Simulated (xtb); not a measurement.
pyridine (C₅H₅N), SMILES c1ccccn1. All values are semi-empirical tight-binding results from xtb (GFN2-xTB unless named), good for trends rather than for accurate numbers. Geometry: GFN2-xTB.

Computed properties:
| Item | Result |
|---|---|
| point group as xtb finds it | C2v |
| orbital gap | 3.21 eV |
| dipole moment | 2.10 D |
| zero-point energy | 53.7 kcal/mol |
| G − E(el) at 298.15 K (modified RRHO) | 36.8 kcal/mol |
| static polarisability (D4 model) | 63.3 bohr³ |
| solvation energy, GFN2-xTB/ALPB(water) | -2.5 kcal/mol |
| solvation energy, GFN2-xTB/ALPB(octanol) | -4.1 kcal/mol |

### Question
Give the IR lines (harmonic; lines under 4 % of the strongest left out, lines within 3 cm⁻¹ merged). (The exact figures need the calculation; the answer reports its results.)

### Answer
ν (cm⁻¹): 376 (w), 581 (w), 687 (m), 720 (w), 986 (m), 1101 (w), 1409 (w), 1450 (w), 1574 (w), 1582 (s), 3055 (vs), 3070 (m), 3091 (vs), 3094 (m) (against the strongest line: vs over 80 %, s over 45 %, m over 15 %, w over 4 %, vw less)
